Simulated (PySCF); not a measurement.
Gas-phase reaction: CH₃CF₃ + C₂H₂ (acetylene) = C₂HF₃ + C₂H₄

Computed with PySCF and rigid-rotor harmonic-oscillator thermochemistry at 1 bar. † marks an energy on the PBE0/def2-TZVP geometry and frequencies; other levels use their own. All species are closed-shell singlets. B3LYP is the form with VWN-RPA correlation.

PBE0/def2-SVP† gives ΔH°(298 K) = 59 kJ.

Problem. What do BLYP/def2-TZVP†, B3LYP/def2-TZVP†, PBE0/def2-TZVP give?

Solution. BLYP/def2-TZVP†: 44 kJ; B3LYP/def2-TZVP†: 54 kJ; PBE0/def2-TZVP: 56 kJ. For scale, ΔH°(298 K) is 59 kJ at this level, 73 kJ at ωB97M-V/def2-TZVP†, and runs from 42 to 101 kJ over the 20 levels computed.
